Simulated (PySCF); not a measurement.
**NOF (nitrosyl fluoride) at 6 levels**

Wanted: a comparison of 6 runs (B3LYP/def2-TZVPP, CAM-B3LYP/def2-TZVPP, r2SCAN/def2-TZVPP, revPBE/def2-TZVPP, wB97X/def2-TZVPP, SCS-MP2/def2-TZVPP) of NOF (nitrosyl fluoride). The job is set up through a Python script.

The results are computed with PySCF 2.14.0.

5 further runs of the same task are left out: 5 set aside as unsound or not needed. Runs told in other sessions of the task aren't counted.

### Step 1. The system as given

NOF: 3 atoms, total charge 0, spin state singlet. As SMILES, `O=NF`. The N2–F3 distance was set to 2.686 Å, away from the relaxed value. At this shape a bond of the SMILES string is far longer than usual.

Bond lengths: O1–N2 1.139 Å.

### Step 2. A single-point energy at B3LYP/def2-TZVPP (run 1)

input.py

```python
from pyscf import gto, dft

molecule = gto.Mole()
molecule.atom = '''
O      3.442767    -0.629436     1.828996
N      2.055765    -1.998939     0.916712
F     -1.943621     0.450851    -1.022247
'''
molecule.spin = 0
molecule.max_memory = 1860
molecule.verbose = 4
molecule.unit = 'bohr'
molecule.basis = 'def2-tzvpp'
molecule.build()

mf = dft.RKS(molecule)
mf.xc = 'b3lyp'
mf.conv_tol = 1e-10
mf.grids.level = 5
mf.kernel()
if not mf.converged:
    mf = mf.newton().run(mf.mo_coeff, mf.mo_occ)

e_tot = mf.e_tot
print('Final energy', e_tot)
```

On the command line:

```
OMP_NUM_THREADS=1 python input.py
```

What it wrote:

```text
PySCF version 2.14.0

[... 97 lines left out ...]
converged SCF energy = -229.725242846929
Final energy -229.72524284692946
```

It took 15 s on 1 thread of Arm Neoverse V2, shared host; peak memory 0.44 GiB.

### Step 3. The energy at CAM-B3LYP/def2-TZVPP (run 2)

start.xyz

```xyz
3
FNO
O      1.821834    -0.333083     0.967863
N      1.087864    -1.057793     0.485103
F     -1.028520     0.238580    -0.540950
```

job.py

```python
from pyscf import gto, dft

molecule = gto.Mole()
molecule.atom = 'start.xyz'
molecule.basis = 'def2-tzvpp'
molecule.verbose = 3
molecule.max_memory = 1860
molecule.build()

mf = dft.RKS(molecule, xc='cam-b3lyp')
mf.conv_tol = 1e-10
mf.grids.level = 5
mf.kernel()
if not mf.converged:
    mf = mf.newton().run(mf.mo_coeff, mf.mo_occ)

energy = mf.e_tot
print('Final energy', energy)
```

On the command line:

```
OMP_NUM_THREADS=1 python job.py
```

What it wrote:

```text
converged SCF energy = -229.64002420609
Final energy -229.64002420608995
```

Run time: 17 s. Hardware: 1 thread of Arm Neoverse V2, shared host; peak memory 0.45 GiB.

Runs 3 to 5 aren't shown in full; the table further down has their settings and results.

### Step 4. The energy at SCS-MP2/def2-TZVPP (run 6)

Changes to start.xyz since step 3:

```diff
@@ -1,3 +1,3 @@
 3
-FNO
+
 O      1.821834    -0.333083     0.967863
```

job.py

```python
from pyscf import gto, mp

mol = gto.Mole()
mol.atom = 'start.xyz'
mol.max_memory = 1860
mol.basis = 'def2-tzvpp'
mol.verbose = 4
mol.charge = 0
mol.build()

myscf = mol.RHF()
myscf.conv_tol = 1e-10
myscf.kernel()
if not myscf.converged:
    myscf = myscf.newton().run(myscf.mo_coeff, myscf.mo_occ)

pt = mp.MP2(myscf, frozen=3).run()
energy = myscf.e_tot + 1.2 * pt.e_corr_os + pt.e_corr_ss / 3
print('E(%s) = %.9f' % ('SCS-MP2', energy))
```

On the command line:

```
OMP_NUM_THREADS=1 python job.py
```

What it wrote:

```text
PySCF version 2.14.0

[... 75 lines left out ...]
converged SCF energy = -228.587829021541
[... 1 line left out ...]
******** <class 'pyscf.mp.mp2.RMP2'> ********
nocc = 9, nmo = 90
frozen orbitals 3
E(RMP2) = -229.316112899343  E_corr = -0.728283877802268
E(SCS-RMP2) = -229.296542020658  E_corr = -0.708712999117425
E_corr(same-spin) = -0.190647293359957
E_corr(oppo-spin) = -0.537636584442311
E(SCS-MP2) = -229.296542021
```

It took 2 s on 1 thread of Arm Neoverse V2, shared host; peak memory 0.22 GiB.

### Step 5. Overview of the runs

| run | level | integration grid | frozen core orbitals | energy (Eh) | dipole moment (D) of the reference | HOMO energy (eV) | LUMO energy (eV) | wall time |
| --- | --- | --- | --- | --- | --- | --- | --- | --- |
| 1 | B3LYP/def2-TZVPP | 5 | – | -229.725243 | 6.45 | -8.02 | -6.04 | 15 s |
| 2 | CAM-B3LYP/def2-TZVPP | 5 | – | -229.640024 | 7.03 | -9.30 | -4.76 | 17 s |
| 3 | r2SCAN/def2-TZVPP | 5 | – | -229.630974 | 6.04 | -6.91 | -6.60 | 57 s |
| 4 | revPBE/def2-TZVPP | 5 | – | -229.696236 | 5.62 | -6.53 | -6.38 | 29 s |
| 5 | wB97X/def2-TZVPP | 5 | – | -229.648697 | 7.40 | -10.02 | -3.72 | 17 s |
| 6 | SCS-MP2/def2-TZVPP | – | 3 | -229.296542 | 10.25 | -10.30 | -2.61 | 2 s |

### Step 6. Outcome

```
                                          quantity          value
                               run 6: total energy  -229.29654 Eh
       run 6: dipole moment (Hartree–Fock density)        10.25 D
        run 6: HOMO energy (Hartree–Fock orbitals)      -10.30 eV
        run 6: LUMO energy (Hartree–Fock orbitals)       -2.61 eV
      run 6: HOMO–LUMO gap (Hartree–Fock orbitals)        7.68 eV
run 6: correlation energy (3 core orbitals frozen)     -708.7 mEh
```

What this shows: Over runs 1, 2, 3, 4, 5 the dipole moment (its size) runs from 5.62 D (revPBE/def2-TZVPP) to 7.40 D (wB97X/def2-TZVPP). Over runs 1, 2, 3, 4, 5 the HOMO–LUMO gap runs from 0.14 eV (revPBE/def2-TZVPP) to 6.30 eV (wB97X/def2-TZVPP). Totals of different functionals can't be ranked against each other. In all runs a closed-shell determinant meets a far-stretched bond; if it breaks into open shells, such a determinant describes it badly, and no broken-symmetry solution was shown. All runs together took 2.3 min, the longest 57 s.
